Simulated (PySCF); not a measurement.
Species: C3H7NO2.
Z-matrix (Å and degrees, PBE0-D3(BJ)/def2-TZVP geometry), rows numbered from 1:
```
C 
C   1  1.5143
C   2  1.5135  1  113.27
N   2  1.5103  1  108.35  3  -120.71
O   4  1.2098  2  117.37  1  -115.71
O   4  1.2098  2  117.17  1    64.03
H   1  1.0906  2  110.43  3    57.78
H   1  1.0913  2  111.41  3   179.02
H   1  1.0913  2  109.03  3   -61.56
H   2  1.0893  1  111.08  3   126.03
H   3  1.0913  2  108.99  1    61.84
H   3  1.0905  2  110.48  1   -57.58
H   3  1.0913  2  111.42  1  -178.77
```

Method used: PySCF 2.14.0, PBE0-D3(BJ)/def2-TZVP geometry optimisation, gas phase.

Take the most abundant isotopes and a rigid rotor. The values belong to one conformer with, in the numbering `[CH3:1][CH:2]([CH3:3])[N+:4](=[O:5])[O-:6]`, C1–C2–N4–O5 -116°.

Question: What are A, B and C (cm⁻¹)?

Answer: Ia = 96.82, Ib = 172.46, Ic = 184.89 u·Å²; 505379 MHz·u·Å²/I gives 5220, 2930 and 2733 MHz, that is A = 0.17411, B = 0.09775, C = 0.09118 cm⁻¹.

Question: What kind of rotor is it?

Answer: An asymmetric top: κ = (2 × 2930 − 5220 − 2733)/(5220 − 2733) = -0.84.

Question: What does the inertial defect say?

Answer: Not planar: Δ = Ic − Ia − Ib = -84.40 u·Å². For a rigid frame Δ = −2 Σ m c², so Σ m c² = 42.20 u·Å² lies off the ab plane: 5.55 from hydrogen and 36.65 from heavier atoms. The atom farthest from that plane is 1.55 Å away.

Question: Give the other two planar moments, Paa and Pbb, and the rms extents of the mass along the axes.

Answer: Paa = Σ m a² = (Ib + Ic − Ia)/2 = 130.26 and Pbb = Σ m b² = (Ia + Ic − Ib)/2 = 54.63 u·Å². With the mass M = 89.05 u, the rms extents √(P/M) along a, b and c are 1.21, 0.78, 0.69 Å.

Question: Which lines would a microwave search look for?

Answer: The dipole components are |μa| = 3.67 D, |μb| = 0.14 D, |μc| = 0.93 D. The squared components, which scale the intensities, stand as 1.00 : 0.00 : 0.06 (a : b : c). Some lines, for components of 0.1 D or more:

```
type  branch         J(Ka,Kc)    MHz  lower level (cm⁻¹)
   c       Q  2(1,2) ← 2(0,2)   2104               0.566
   c       Q  1(1,1) ← 1(0,1)   2289               0.189
   b       Q  2(1,1) ← 2(0,2)   2695               0.566
   b       Q  3(1,2) ← 3(0,3)   3031               1.132
   b       R  1(1,1) ← 0(0,0)   7953               0.000
   a       R  2(1,2) ← 1(1,1)  11131               0.265
   c       Q  3(3,1) ← 3(2,1)  11885               1.454
   a       R  3(0,3) ← 2(0,2)  16943               0.566
   c       R  2(2,0) ← 1(1,0)  18404               0.272
   b       R  3(1,3) ← 2(0,2)  18793               0.566
   c       R  3(2,1) ← 2(1,1)  23920               0.656
```

No frequency check. Zero-point vibration and centrifugal distortion are left out. A rigid rotor knows nothing of internal rotation, which can split or shift real lines. Quadrupole hyperfine structure (14N) is left out.

Hardware: one thread, Intel Xeon Platinum 8488C (x86_64), no GPU (shared host). Cost: 3.5 min of wall time, 1.1 GiB resident at most. These figures are those of the optimisation.
